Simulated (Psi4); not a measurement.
**MP2/cc-pCVTZ (density fitting, density fitting for correlation, sweep point 4) run of C2H7Al (SMILES [CH3][AlH][CH3])**

What is the vertical ionisation energy of C2H7Al at MP2/cc-pCVTZ (density fitting, density fitting for correlation, sweep point 4)? The job is set up through a Python script.

The results are computed with Psi4 1.11.

## (1) The structure to begin with

C2H7Al: 10 atoms, total charge 0, spin state singlet. As SMILES, `[CH3][AlH][CH3]`. The shape is that of a PBE0-D4/def2-TZVP optimisation.

Bond lengths: C1–Al2 1.954 Å, Al2–C3 1.954 Å, C1–H4 1.095 Å, C1–H5 1.092 Å, C1–H6 1.096 Å, Al2–H7 1.595 Å, C3–H8 1.093 Å, C3–H9 1.095 Å, C3–H10 1.096 Å. Some angles: C1–Al2–C3 121.2°, C1–Al2–H7 120.2°, C3–Al2–H7 118.5°, Al2–C1–H4 111.1°, Al2–C1–H5 113.4°, Al2–C1–H6 110.4°, Al2–C3–H8 113.4°, Al2–C3–H9 111.0°, Al2–C3–H10 110.5°, H4–C1–H5 108.0°.

## (2) A single-point energy at MP2/cc-pCVTZ (density fitting, density fitting for correlation, sweep point 4)

Input file calc.py:

```python
import psi4

psi4.set_memory(1600000000)
psi4.set_num_threads(1)
psi4.set_output_file('output.dat', False)

m = psi4.geometry("""
C     -1.219100     0.923600    -0.783300
Al     0.496800     0.021800    -0.536400
C      0.903900    -0.949000     1.109700
H     -2.054000     0.233200    -0.621200
H     -1.337000     1.368500    -1.773800
H     -1.340300     1.723700    -0.043600
H      1.605700     0.078800    -1.681200
H      0.069000    -0.980000     1.814000
H      1.201900    -1.980900     0.894300
H      1.756300    -0.490900     1.624500
symmetry c1
""")

options = {'basis': 'cc-pCVTZ', 'reference': 'rhf', 'puream': True, 'scf_type': 'df', 'num_frozen_docc': 0}
psi4.set_options(options)

E = psi4.energy("mp2", molecule=m)
print('E =', round(E, 9))
```

Started as:

```sh
$ python calc.py
```

output.dat:

```text
[...]
  Running in c1 symmetry.
[...]
  Nuclear repulsion =   96.450436935966493
[...]
  Multiplicity = 1
[...]
  Nalpha       = 16
  Nbeta        = 16
[...]
    Number of basis functions: 243
[...]
   @DF-RHF iter   1:  -321.60393801905997   -8.54343e-01   2.27911e-03 DIIS/ADIIS
[...]
   @DF-RHF iter  10:  -321.76993853189776   -1.26192e-11   2.38339e-09 DIIS
[...]
    Orbital Energies [Eh]
    ---------------------
    Doubly Occupied:
       1A    -58.446659     2A    -11.186187     3A    -11.185707
       4A     -4.862537     5A     -3.177780     6A     -3.175247
       7A     -3.175020     8A     -0.920629     9A     -0.909174
      10A     -0.545099    11A     -0.537213    12A     -0.532642
      13A     -0.530434    14A     -0.526815    15A     -0.404626
      16A     -0.396913
[...]
  @DF-RHF Final Energy:  -321.76993853189776
   => Energetics <=
    Nuclear Repulsion Energy =             96.4504369359664935
    One-Electron Energy =                -635.4153861117458746
    Two-Electron Energy =                 217.1950106438815453
    Total Energy =                       -321.7699385318977647
[...]
 Multipole Moments:
 ------------------------------------------------------------------------------------
     Multipole            Electronic (a.u.)      Nuclear  (a.u.)        Total (a.u.)
 ------------------------------------------------------------------------------------
 L = 1.  Multiply by 2.5417464519 to convert [e a0] to [Debye]
 Dipole X            :          1.3036784           -1.4775832           -0.1739048
 Dipole Y            :          0.0788956           -0.0876992           -0.0088036
 Dipole Z            :         -1.5292941            1.7012199            0.1719258
 Magnitude           :                                                    0.2447016
[...]
```

On the terminal:

```text
E = -322.628581187
```

Wall time 6 s (1 thread of Intel Xeon 6975P-C (Granite Rapids), shared host); peak memory 0.7 GiB.

## (3) The doublet cation, same level

Input file c2h7al.py:

```python
import psi4

psi4.set_memory('1600 MB')
psi4.set_num_threads(1)
psi4.core.set_output_file('run.log', False)

m = psi4.geometry("""
1 2
C     -1.219100     0.923600    -0.783300
Al     0.496800     0.021800    -0.536400
C      0.903900    -0.949000     1.109700
H     -2.054000     0.233200    -0.621200
H     -1.337000     1.368500    -1.773800
H     -1.340300     1.723700    -0.043600
H      1.605700     0.078800    -1.681200
H      0.069000    -0.980000     1.814000
H      1.201900    -1.980900     0.894300
H      1.756300    -0.490900     1.624500
units angstrom
symmetry c1
""")

psi4.set_options(dict(basis='cc-pCVTZ', reference='uhf', puream=True, scf_type='df', num_frozen_docc=0, maxiter=100))

e, wfn = psi4.energy('mp2', molecule=m, return_wfn=True)
print(f'mp2 energy: {e:.10f} Eh')
```

Started as:

```sh
$ python c2h7al.py
```

run.log:

```text
[...]
  Running in c1 symmetry.
[...]
  Nuclear repulsion =   96.450436935966493
[...]
  Multiplicity = 2
[...]
  Nalpha       = 16
  Nbeta        = 15
[...]
    Number of basis functions: 243
[...]
   @DF-UHF iter   1:  -321.22951685162991   -4.79922e-01   2.16101e-03 DIIS/ADIIS
[...]
   @DF-UHF iter  18:  -321.40867793973649   -2.02363e-11   4.65620e-09 DIIS
[...]
   @S^2 Observed:                7.888665000E-01
[...]
    Orbital Energies [Eh]
    ---------------------
    Alpha Occupied:
       1A    -58.717652     2A    -11.400868     3A    -11.400062
       4A     -5.132060     5A     -3.450031     6A     -3.445143
       7A     -3.442054     8A     -1.130892     9A     -1.116773
      10A     -0.904559    11A     -0.742961    12A     -0.735215
      13A     -0.731967    14A     -0.727655    15A     -0.692237
      16A     -0.622844
    Alpha Virtual:
      17A     -0.140183    18A     -0.076489    19A     -0.057010
      20A     -0.013772    21A      0.001822    22A      0.039715
      23A      0.043428    24A      0.046151    25A      0.059304
[...]
  @DF-UHF Final Energy:  -321.40867793973649
   => Energetics <=
    Nuclear Repulsion Energy =             96.4504369359664935
    One-Electron Energy =                -627.9611647047141787
    Two-Electron Energy =                 210.1020498290111505
    Total Energy =                       -321.4086779397364921
  UHF NO Occupations:
  HONO-2 :   14  A 1.9949923
  HONO-1 :   15  A 1.9858637
  HONO-0 :   16  A 1.0000000
  LUNO+0 :   17  A 0.0141363
  LUNO+1 :   18  A 0.0050077
[...]
 Multipole Moments:
 ------------------------------------------------------------------------------------
     Multipole            Electronic (a.u.)      Nuclear  (a.u.)        Total (a.u.)
 ------------------------------------------------------------------------------------
 L = 1.  Multiply by 2.5417464519 to convert [e a0] to [Debye]
 Dipole X            :          2.3279939           -1.4775832            0.8504107
 Dipole Y            :          0.1245310           -0.0876992            0.0368318
 Dipole Z            :         -2.5713465            1.7012199           -0.8701266
 Magnitude           :                                                    1.2172408
[...]
```

The script printed:

```text
mp2 energy: -322.2445385224 Eh
```

Wall time 9.3 s (1 thread of Intel Xeon 6975P-C (Granite Rapids), shared host); peak memory 0.71 GiB.

## (4) Outcome

Level: MP2/cc-pCVTZ (density fitting, density fitting for correlation, sweep point 4).

```
                                                                  quantity          value
                                              singlet C2H7Al: total energy  -322.62858 Eh
                       singlet C2H7Al: HOMO energy (Hartree–Fock orbitals)      -10.80 eV
                       singlet C2H7Al: LUMO energy (Hartree–Fock orbitals)        1.79 eV
                     singlet C2H7Al: HOMO–LUMO gap (Hartree–Fock orbitals)       12.59 eV
                                        singlet C2H7Al: correlation energy     -858.6 mEh
                                              doublet cation: total energy  -322.24454 Eh
doublet cation: HOMO energy (Hartree–Fock orbitals) (highest over α and β)      -15.37 eV
 doublet cation: LUMO energy (Hartree–Fock orbitals) (lowest over α and β)       -8.72 eV
                                        doublet cation: correlation energy     -835.9 mEh
                         doublet cation: ⟨S²⟩ of the reference determinant          0.789
                        vertical ionisation energy (to the doublet cation)      10.450 eV
```

**Reading.** Removing an electron at fixed nuclei costs 10.45 eV (241 kcal/mol).
